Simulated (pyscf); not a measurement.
# Routes from `[NH]=[Si]` [singlet] + `[OH2]`

Candidate steps break at most two bonds and form at most two. Each was searched with GFN2-xTB (tblite) first. Optimised with ωB97X-D3(BJ)/def2-SVP in PySCF. Correlated levels are frozen-core, on RHF or UHF. ΔMP2 is the change of the MP2 total energy from the triple- to the quadruple-zeta basis. Energies: CCSD(T)/def2-TZVPP + ΔMP2(QZVPP), kcal/mol, from the separated reactants, singlet surface; ΔG‡ with ideal gas, 1 atm, RRHO with modes under 100 cm⁻¹ raised to 100, one conformer, R ln 2 for chiral ones without a mode under 150 cm⁻¹.

| products | type | ΔE‡ | ΔE | ΔG‡ 298 K | ΔG‡ 900 K | ν‡ (cm⁻¹) |
|---|---|---|---|---|---|---|
| HN=SiH–OH | insertion | 43.6 | -26.3 | 48.8 | 65.7 | 1630i |
| HN=Si: [singlet] + H₂O | four-centre exchange | 53.0 | 0.0 | 58.4 | 75.8 | 2230i |

Row 1: On the reactant side the descent ends in a complex, 4.6 kcal/mol under the separated species and 44.4 kcal/mol under the saddle at ωB97X-D3(BJ)/def2-TZVP. 

Candidates for which no direct saddle was found, with how the search ended (this doesn't prove that none exists):
- HN=Si=O + H₂: search ended on a saddle between other species

Plain bond fissions and candidates not yet searched are not listed, and one of them may be faster. Each barrier is that of the saddle found; lower ones may exist. The CCSD(T) − MP2 part came from the unnamed code, without density fitting, on the same reference.
